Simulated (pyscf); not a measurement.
Optimised with ωB97X-D3(BJ)/def2-SVP in PySCF. Correlated levels are frozen-core, on RHF or UHF. ΔMP2 is the change of the MP2 total energy from the triple- to the quadruple-zeta basis. Singlets are restricted, triplets unrestricted.

Singlet (Å):
```xyz
7

C     -1.0869     0.8221    -1.4273
O     -1.3312    -0.3513    -0.9428
C     -1.0763    -0.7225     0.4226
H     -0.6574     1.4363    -0.5729
H     -0.6500     0.1347     0.9698
H     -2.0283    -1.0360     0.8733
H     -0.3748    -1.5686     0.4197
```

Triplet (Å):
```xyz
7

C     -0.2006    -0.3011    -0.6714
O      0.7398     0.3328     0.0043
C      0.7572     0.1894     1.4258
H     -0.0409    -1.2625    -1.1926
H      0.8653    -0.8715     1.7070
H      1.6194     0.7610     1.7943
H     -0.1697     0.5908     1.8653
```

### Question
For these two minima of `[CH][O][CH3]`, which spin state lies lower at CCSD(T)/def2-TZVPP + ΔMP2(QZVPP), and by how much (electronic energies)?

### Answer
The singlet, by 1.07 eV. This singlet is the cis conformer (carbene H on the same side as the methyl group); the trans conformer may lie lower, which would widen the gap. Zero-point energy shifts E(triplet) − E(singlet) by -0.03 eV. :HC–O–CH₃ [singlet] lies 3.10 eV over its isomer H₃C–CH=O (electronic energy, ωB97M-D3(BJ)). 

E(triplet) − E(singlet) by level (eV):

```tsv
level	gap
ωB97X-D3(BJ)/def2-TZVP	+1.02
PBE/def2-TZVP	+0.87
r²SCAN/def2-TZVP	+0.62
B3LYP-D3(BJ)/def2-TZVP	+0.93
PBE0-D3(BJ)/def2-TZVP	+0.75
M06-2X/def2-TZVP	+0.93
ωB97M-D3(BJ)/def2-TZVP	+1.11
HF/def2-TZVP	+0.10
MP2/def2-QZVPP	+1.00
CCSD/def2-TZVPP	+0.95
CCSD(T)/def2-TZVPP	+1.04
CCSD(T)/def2-TZVPP + ΔMP2(QZVPP)	+1.07
```

The triplet is the lowest one reached from the SCF start used. The CCSD(T) − MP2 part came from the unnamed code, without density fitting, on the same reference.
